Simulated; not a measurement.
1,2-elimination from carbon

Start structure (C2H6O, singlet), relaxed at PBE0-D4/def2-TZVP:

```csv
atom,x (Å),y (Å),z (Å)
O1,-0.6359,-1.3546,-0.1197
C2,-0.2939,-0.0229,-0.4541
H3,-1.1949,0.6012,-0.5363
H4,0.2224,0.0144,-1.4237
C5,0.6066,0.5153,0.6281
H6,0.8958,1.5455,0.4088
H7,1.5121,-0.0896,0.7077
H8,0.0971,0.4962,1.5937
H9,-1.2092,-1.7054,-0.8045
```

The step: C₂H₆O (CCO) → C₂H₄ (C=C) + H₂O; bonds formed: O1–H8; bonds broken: O1–C2, C5–H8. Basis: def2-TZVPP and def2-QZVPP; cores frozen in the correlated methods. Extrapolation: Hartree–Fock as exp(−7.88 √X), correlation as X^−2.97. Energies below are by CCSD(T) at an estimated basis limit (MP2 extrapolated from triple and quadruple zeta, plus CCSD(T) − MP2 in triple zeta).

(1) What are the electronic barrier and the energy of the step, from the start structure to the end structure? (To be estimated.)

T1 diagnostic: at most 0.018.

Answers

(1) Computed: Barrier 3.070 eV; step energy 0.496 eV (uphill); reverse barrier, their difference, 2.575 eV. Barrier and step energy count from the start structure, the reverse barrier from the end structure.

The saddle point: One imaginary mode of 1912i cm⁻¹.
| pair | start (Å) | saddle (Å) | end (Å) |
| --- | --- | --- | --- |
| O1–H8 | 2.63 | 1.23 | 0.96 |
| O1–C2 | 1.41 | 1.83 | 3.39 |
| C5–H8 | 1.09 | 1.45 | 2.45 |

Zero-point energy (harmonic, PBE0-D4): ZPE is 2.180 eV at the start and 1.963 eV at the saddle, so the barrier goes from 3.070 to 2.853 eV.

First-order rate constant out of the start structure at 698 K by transition-state theory, with harmonic vibrational free energies alone and no tunnelling: ΔA‡ = 2.873 eV, so k = (kB T/h) exp(−ΔA‡/kB T) ≈ 10^-8 s⁻¹ (an order of magnitude at best: rotation, the number of equivalent paths and anharmonicity are left out).

For scale, one of the runs: CCSD(T)/def2-TZVPP, 177 basis functions, launched by `dft run in.yaml --threads 2 --pin off --events-out ev --progress --plain --max-ram 4352MiB`. Time: 25 s of wall clock on 2 CPU threads of an Intel Xeon Platinum 8223CL; the host was shared. Peak host memory: 1.8 GiB.
